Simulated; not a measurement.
Input for the program: R-PBE0/def2-TZVPPD on CH4O (SMILES CO) with ghost functions, monomers drawn apart or pushed together. Files ending in .json are basis or fitting sets from the Basis Set Exchange.

Input:
```yaml
crystal:
  periodic: [false, false, false]
  atoms:
    - {symbol: C, position_ang: [0.73665814, 0.27660955, 0.26199625]}
    - {symbol: O, position_ang: [0.50165710, -0.91355932, 0.98111675]}
    - {symbol: H, position_ang: [-0.19378940, 0.76657654, -0.05503265]}
    - {symbol: H, position_ang: [1.30308861, 0.02065086, -0.63455461]}
    - {symbol: H, position_ang: [1.32656423, 1.00478854, 0.83584063]}
    - {symbol: H, position_ang: [0.00761938, -0.68724467, 1.79612594]}
basis:
  gaussian:
    orbitals: def2-TZVPPD.json
    ghost_atoms:
      - {symbol: C, position_ang: [0.23939404, 0.15849048, 5.76935110]}
      - {symbol: N, position_ang: [-0.97304140, -0.11963381, 4.99110861]}
      - {symbol: H, position_ang: [0.74576935, 1.02405882, 5.34181618]}
      - {symbol: H, position_ang: [0.91772930, -0.69013074, 5.68404329]}
      - {symbol: H, position_ang: [0.05805975, 0.35485273, 6.83191020]}
      - {symbol: H, position_ang: [-1.61445664, 0.66381624, 5.02342926]}
      - {symbol: H, position_ang: [-1.46601381, -0.92301147, 5.36308070]}
hamiltonian:
  xc: {name: PBE0}
scf: {lower_state_search: off}
```

The head of its log:

```
WARN dft: RAYON_NUM_THREADS=1 ignored (pool sized by the plan → 1); use --threads N
Functional definition: PBE0
these checks for a lower state are left out or cut short: stability, starts, cluster_reference, orbital_swaps, neighbouring_geometries, increment
integrals: 0.18 GiB planned
1187 factors; their error is unknown
mean field: 1.67 GiB planned
mean field evaluation 1: about -3142.3065 eV, gradient 4.8e1 eV
mean field evaluation 2: about -3138.1317 eV, gradient 6.8e1 eV
```

**Question.** Predict the final total energy.

**Answer.** -115.6410 hartree.
